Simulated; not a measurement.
Born–Oppenheimer molecular dynamics of C₅H₁₀O (16 atoms, charge 0, multiplicity 1). It starts from a relaxed structure.

All numbers below come from RKS PBE/STO-3G.

```json
{"ensemble": "NVE (velocity Verlet)", "time step": "1 fs", "steps asked": "250", "starting velocities drawn for": "700 K", "seed": "668756"}
```

First frame:

```xyz
16
Properties=species:S:1:pos:R:3
C 1.127 -1.035 1.509
C 1.010 -1.062 -0.011
C 0.412 -0.118 -0.792
O 0.324 -0.213 -2.209
C -0.276 1.175 -0.308
C -1.823 1.014 -0.174
H 0.722 -0.098 1.932
H 0.576 -1.882 1.970
H 2.187 -1.127 1.829
H 1.452 -1.944 -0.510
H 0.790 -1.122 -2.394
H -0.057 1.983 -1.039
H 0.152 1.479 0.667
H -2.266 0.723 -1.145
H -2.071 0.235 0.571
H -2.282 1.968 0.148
```

Problem. What does the run give?

Solution. The run went to its last step.

* steps done: 250
* time covered: 250 fs
* mean temperature over the second half: 343 K
* spread of the potential energy over the second half: 7.6 meV per atom
* mean potential energy of the second half above the start: 41.8 meV per atom

The conserved energy stayed within 2.6 meV per atom of its start (net change 1.4 meV per atom), so there is no drift, though single steps change it by up to 26 meV in the whole system, a sign of fast motions only just resolved. Over the second half the temperature averaged 0.49 of the 700 K drawn at the start: a run that starts near a minimum puts about half its kinetic energy into the potential. A run of 0.25 ps of so small a system gives no equilibrium averages. Limits of this set-up: minimal basis.

Problem. What happens to the structure?

Solution. The same pairs are bonded in the first frame and the last. Pairs count as bonded within 1.25 times the sum of covalent radii (0.12 Å more for H–H). This is one draw of velocities; another would differ in detail.

Problem. How do temperature and energy run in time?

Solution. 
```json
{"time (fs)": "0", "T (K)": "700", "potential energy less start (eV)": "0.000", "conserved less start (meV/atom)": "0.00"}
{"time (fs)": "12", "T (K)": "392", "potential energy less start (eV)": "0.588", "conserved less start (meV/atom)": "1.88"}
{"time (fs)": "24", "T (K)": "356", "potential energy less start (eV)": "0.648", "conserved less start (meV/atom)": "1.52"}
{"time (fs)": "36", "T (K)": "339", "potential energy less start (eV)": "0.672", "conserved less start (meV/atom)": "1.16"}
{"time (fs)": "48", "T (K)": "346", "potential energy less start (eV)": "0.661", "conserved less start (meV/atom)": "1.21"}
{"time (fs)": "60", "T (K)": "410", "potential energy less start (eV)": "0.554", "conserved less start (meV/atom)": "1.77"}
{"time (fs)": "72", "T (K)": "320", "potential energy less start (eV)": "0.706", "conserved less start (meV/atom)": "1.10"}
{"time (fs)": "84", "T (K)": "304", "potential energy less start (eV)": "0.746", "conserved less start (meV/atom)": "1.83"}
{"time (fs)": "96", "T (K)": "268", "potential energy less start (eV)": "0.809", "conserved less start (meV/atom)": "1.71"}
{"time (fs)": "108", "T (K)": "395", "potential energy less start (eV)": "0.567", "conserved less start (meV/atom)": "0.94"}
{"time (fs)": "120", "T (K)": "406", "potential energy less start (eV)": "0.563", "conserved less start (meV/atom)": "1.87"}
{"time (fs)": "132", "T (K)": "478", "potential energy less start (eV)": "0.411", "conserved less start (meV/atom)": "0.61"}
{"time (fs)": "144", "T (K)": "370", "potential energy less start (eV)": "0.627", "conserved less start (meV/atom)": "1.88"}
{"time (fs)": "156", "T (K)": "281", "potential energy less start (eV)": "0.783", "conserved less start (meV/atom)": "1.56"}
{"time (fs)": "168", "T (K)": "457", "potential energy less start (eV)": "0.456", "conserved less start (meV/atom)": "0.98"}
{"time (fs)": "180", "T (K)": "357", "potential energy less start (eV)": "0.644", "conserved less start (meV/atom)": "1.51"}
{"time (fs)": "192", "T (K)": "321", "potential energy less start (eV)": "0.710", "conserved less start (meV/atom)": "1.51"}
{"time (fs)": "204", "T (K)": "305", "potential energy less start (eV)": "0.735", "conserved less start (meV/atom)": "1.29"}
{"time (fs)": "216", "T (K)": "228", "potential energy less start (eV)": "0.885", "conserved less start (meV/atom)": "1.85"}
{"time (fs)": "228", "T (K)": "399", "potential energy less start (eV)": "0.565", "conserved less start (meV/atom)": "1.30"}
{"time (fs)": "240", "T (K)": "343", "potential energy less start (eV)": "0.670", "conserved less start (meV/atom)": "1.49"}
```

Time of the run: 10 min on 1 thread of Arm Neoverse V1 (shared host), peak memory 0.07 GiB.
